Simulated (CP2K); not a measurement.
# CH4N2S (thiourea) at HF/3-21G

Aim: the vertical ionisation energy of CH4N2S (thiourea) at HF/3-21G, from 2 runs. 

The results are computed with CP2K 2026.2.

3 further runs of the same task are left out: 3 that didn't finish.

**1. Starting point**

The species is CH4N2S (8 atoms), meant as a singlet with charge 0. SMILES: `NC(N)=S`. The coordinates come from a PBE0-D4/def2-TZVP relaxation. This is one conformer, not always the lowest.

Bond lengths: N1–C2 1.355 Å, C2–N3 1.355 Å, C2–S4 1.656 Å, N1–H5 1.005 Å, N1–H6 1.007 Å, N3–H7 1.005 Å, N3–H8 1.007 Å. Angles: N1–C2–N3 114.9°, N1–C2–S4 122.5°, N3–C2–S4 122.5°, C2–N1–H5 115.6°, C2–N1–H6 120.3°, C2–N3–H7 115.6°, C2–N3–H8 120.3°, H5–N1–H6 117.1°, H7–N3–H8 117.1°.

**2. The energy at HF/3-21G**

The input, molecule.xyz:

```xyz
8

N      0.139170     1.124690    -0.314810
C     -0.211140    -0.183550    -0.349750
N      0.125480    -0.894630     0.753200
S     -0.991870    -0.862260    -1.643000
H     -0.222080     1.691000    -1.061710
H      0.309600     1.581210     0.566090
H     -0.004930    -1.888350     0.685650
H      0.855790    -0.568120     1.364330
```

The input, calc.inp:

```
&GLOBAL
  PROJECT_NAME calc
  RUN_TYPE ENERGY
  PRINT_LEVEL MEDIUM
&END GLOBAL

&FORCE_EVAL
  METHOD QS
  &DFT
    BASIS_SET_FILE_NAME ./3_21g.basis
    POTENTIAL_FILE_NAME POTENTIAL
    &QS
      METHOD GAPW
      EPS_DEFAULT 1.0E-10
    &END QS
    &MGRID
      CUTOFF 280
      REL_CUTOFF 50
      NGRIDS 4
    &END MGRID
    &POISSON
      PERIODIC NONE
      POISSON_SOLVER WAVELET
    &END POISSON
    &SCF
      SCF_GUESS ATOMIC
      EPS_SCF 1.0E-07
      MAX_SCF 150
      ADDED_MOS 3
      &DIAGONALIZATION
        ALGORITHM STANDARD
      &END DIAGONALIZATION
      &MIXING
        METHOD DIRECT_P_MIXING
        ALPHA 0.4
      &END MIXING
    &END SCF
    &XC
      &XC_FUNCTIONAL NONE
      &END XC_FUNCTIONAL
      &HF
        FRACTION 1
        &SCREENING
          EPS_SCHWARZ 1.0E-10
        &END SCREENING
        &MEMORY
          MAX_MEMORY 1050
        &END MEMORY
      &END HF
    &END XC
    &PRINT
      &MOMENTS
        PERIODIC F
        REFERENCE COM
        MAX_MOMENT 1
      &END MOMENTS
      &MO ON
        ENERGIES T
        OCCUPATION_NUMBERS T
        NDIGITS 6
        &EACH
          QS_SCF 0
        &END EACH
        ADD_LAST NUMERIC
      &END MO
      &LOWDIN ON
      &END LOWDIN
      &HIRSHFELD OFF
      &END HIRSHFELD
    &END PRINT
  &END DFT
  &SUBSYS
    &CELL
      ABC 13.6 13.6 13.6
      PERIODIC NONE
    &END CELL
    &TOPOLOGY
      COORD_FILE_NAME molecule.xyz
      COORD_FILE_FORMAT XYZ
      &CENTER_COORDINATES
      &END CENTER_COORDINATES
    &END TOPOLOGY
    &KIND N
      BASIS_SET 3-21G
      POTENTIAL ALL
      LEBEDEV_GRID 194
      RADIAL_GRID 100
    &END KIND
    &KIND C
      BASIS_SET 3-21G
      POTENTIAL ALL
      LEBEDEV_GRID 194
      RADIAL_GRID 100
    &END KIND
    &KIND S
      BASIS_SET 3-21G
      POTENTIAL ALL
      LEBEDEV_GRID 194
      RADIAL_GRID 100
    &END KIND
    &KIND H
      BASIS_SET 3-21G
      POTENTIAL ALL
      LEBEDEV_GRID 194
      RADIAL_GRID 100
    &END KIND
  &END SUBSYS
&END FORCE_EVAL
```

Run with:

```bash
OMP_NUM_THREADS=1 cp2k.psmp calc.inp > calc.out
```

What it wrote (excerpt; [...] marks lines left out):

```text
CP2K| version string:                                       CP2K version 2026.2
[...]
 GLOBAL| Method name                                                        CP2K
[...]
 GLOBAL| Run type                                                         ENERGY
[...]
 DFT| Spin restricted Kohn-Sham (RKS) calculation                            RKS
 DFT| Multiplicity                                                             1
[...]
 DFT| Charge                                                                   0
[...]
 QS| Method:                                                                GAPW
[...]
 QS| Density cutoff [a.u.]:                                                140.0
[...]
 QS| Relative density cutoff [a.u.]:                                        25.0
[...]
                             - Atoms:                                          8
[...]
                             - Spherical basis functions:                     48
[...]
 Number of electrons:                                                         40
[...]
     1 P_Mix/Diag. 0.40E+00    2.1     0.69146301      -545.2548842178 -5.45E+02
[...]
    20 DIIS/Diag.  0.69E-07    1.2     0.00000006      -543.8480019770  1.14E-13
  *** SCF run converged in    20 steps ***
[...]
  Overlap energy of the core charge distribution:               0.00000178667143
  Self energy of the core charge distribution:               -302.29728806973799
  Core Hamiltonian energy:                                   -245.68983808431435
  Hartree energy:                                              92.73996587403225
  Exchange-correlation energy:                                  0.00000000000000
  Hartree-Fock Exchange energy:                               -44.81827008991832
[...]
                     Mulliken Population Analysis
 #  Atom  Element  Kind  Atomic population                           Net charge
       1     N        1          7.868009                             -0.868009
       2     C        2          5.693726                              0.306274
       3     N        1          7.868003                             -0.868003
       4     S        3         16.038712                             -0.038712
       5     H        4          0.615235                              0.384765
       6     H        4          0.650537                              0.349463
       7     H        4          0.615236                              0.384764
       8     H        4          0.650540                              0.349460
 # Total charge                             40.000000                 -0.000000
[...]
  Dipole moment [Debye]
    X=  0.2734425E+01 Y=  0.2377117E+01 Z=  0.4529371E+01  Total=      5.8002554
 ENERGY| Total FORCE_EVAL ( QS ) energy [hartree]           -543.848001976988598
[...]
```

Wall time 26 s (1 thread of Arm Neoverse V2, shared host); peak memory 0.99 GiB.

**3. The doublet cation, same level**

The input, mol.inp:

```
&GLOBAL
    PROJECT mol
    RUN_TYPE ENERGY
    PRINT_LEVEL MEDIUM
&END
&FORCE_EVAL
    METHOD QUICKSTEP
    &DFT
        BASIS_SET_FILE_NAME ./3_21g.basis
        POTENTIAL_FILE_NAME POTENTIAL
        CHARGE 1
        MULTIPLICITY 2
        LSD T
        &QS
            METHOD GAPW
            EPS_DEFAULT 1.0E-10
        &END
        &MGRID
            CUTOFF 280
            REL_CUTOFF 50
            NGRIDS 4
        &END
        &POISSON
            PERIODIC NONE
            POISSON_SOLVER WAVELET
        &END
        &SCF
            SCF_GUESS ATOMIC
            EPS_SCF 1.0E-07
            MAX_SCF 80
            ADDED_MOS 5
            &DIAGONALIZATION
                ALGORITHM STANDARD
            &END
            &MIXING
                METHOD DIRECT_P_MIXING
                ALPHA 0.4
            &END
        &END
        &XC
            &XC_FUNCTIONAL NONE
            &END
            &HF
                FRACTION 1
                &SCREENING
                    EPS_SCHWARZ 1.0E-10
                &END
                &MEMORY
                    MAX_MEMORY 1050
                &END
            &END
        &END
        &PRINT
            &MOMENTS
                PERIODIC F
                REFERENCE COM
                MAX_MOMENT 1
            &END
            &MO ON
                ENERGIES T
                OCCUPATION_NUMBERS T
                NDIGITS 6
                &EACH
                    QS_SCF 0
                &END
                ADD_LAST NUMERIC
            &END
            &LOWDIN ON
            &END
            &HIRSHFELD OFF
            &END
        &END
    &END
    &SUBSYS
        &CELL
            ABC 13.6 13.6 13.6
            PERIODIC NONE
        &END
        &COORD
            N      7.007210     8.023365     6.624525
            C      6.656900     6.715125     6.589585
            N      6.993520     6.004045     7.692535
            S      5.876170     6.036415     5.296335
            H      6.645960     8.589675     5.877625
            H      7.177640     8.479885     7.505425
            H      6.863110     5.010325     7.624985
            H      7.723830     6.330555     8.303665
        &END
        &KIND N
            BASIS_SET 3-21G
            POTENTIAL ALL
            LEBEDEV_GRID 194
            RADIAL_GRID 100
        &END
        &KIND C
            BASIS_SET 3-21G
            POTENTIAL ALL
            LEBEDEV_GRID 194
            RADIAL_GRID 100
        &END
        &KIND S
            BASIS_SET 3-21G
            POTENTIAL ALL
            LEBEDEV_GRID 194
            RADIAL_GRID 100
        &END
        &KIND H
            BASIS_SET 3-21G
            POTENTIAL ALL
            LEBEDEV_GRID 194
            RADIAL_GRID 100
        &END
    &END
&END
```

Run with:

```bash
OMP_NUM_THREADS=1 cp2k.psmp -i mol.inp -o mol.out
```

What it wrote (excerpt; [...] marks lines left out):

```text
CP2K| version string:                                       CP2K version 2026.2
[...]
 GLOBAL| Method name                                                        CP2K
[...]
 GLOBAL| Run type                                                         ENERGY
[...]
 DFT| Spin unrestricted (spin-polarized) Kohn-Sham calculation               UKS
 DFT| Multiplicity                                                             2
[...]
 DFT| Charge                                                                   1
[...]
 QS| Method:                                                                GAPW
[...]
 QS| Density cutoff [a.u.]:                                                140.0
[...]
 QS| Relative density cutoff [a.u.]:                                        25.0
[...]
                             - Atoms:                                          8
[...]
                             - Spherical basis functions:                     48
[...]
 Number of electrons:                                                         20
[...]
     1 P_Mix/Diag. 0.40E+00    2.4     0.31687747      -536.4015688119 -5.36E+02
[...]
    41 DIIS/Diag.  0.49E-06    1.6     0.00000004      -543.5759085806 -6.82E-13
  *** SCF run converged in    41 steps ***
[...]
  Overlap energy of the core charge distribution:               0.00000178667143
  Self energy of the core charge distribution:               -302.29728806973799
  Core Hamiltonian energy:                                   -246.00246584215202
  Hartree energy:                                              93.03195626625823
  Exchange-correlation energy:                                  0.00000000000000
  Hartree-Fock Exchange energy:                               -44.52732075857480
[...]
  Ideal and single determinant S**2 :                    0.750000       0.754396
[...]
  Dipole moment [Debye]
    X=  0.1434337E+01 Y=  0.1246919E+01 Z=  0.2375809E+01  Total=      3.0424659
 ENERGY| Total FORCE_EVAL ( QS ) energy [hartree]           -543.575908580590863
[...]
```

It took 70 s on 1 thread of Arm Neoverse V2, shared host; peak memory 1.1 GiB.

**4. What came out**

At HF/3-21G:

```
                                          quantity          value
                      singlet CH4N2S: total energy  -543.84800 Eh
                     singlet CH4N2S: dipole moment         5.80 D
                       singlet CH4N2S: HOMO energy       -8.65 eV
                       singlet CH4N2S: LUMO energy        4.27 eV
                     singlet CH4N2S: HOMO–LUMO gap       12.92 eV
                      doublet cation: total energy  -543.57591 Eh
doublet cation: HOMO energy (highest over α and β)      -16.28 eV
 doublet cation: LUMO energy (lowest over α and β)       -6.23 eV
                              doublet cation: ⟨S²⟩          0.754
vertical ionisation energy (to the doublet cation)       7.404 eV
```

In words: The vertical ionisation energy comes to 7.40 eV (714 kJ/mol). The negative HOMO energy of the first species, 8.65 eV, lies 1.24 eV above that difference.
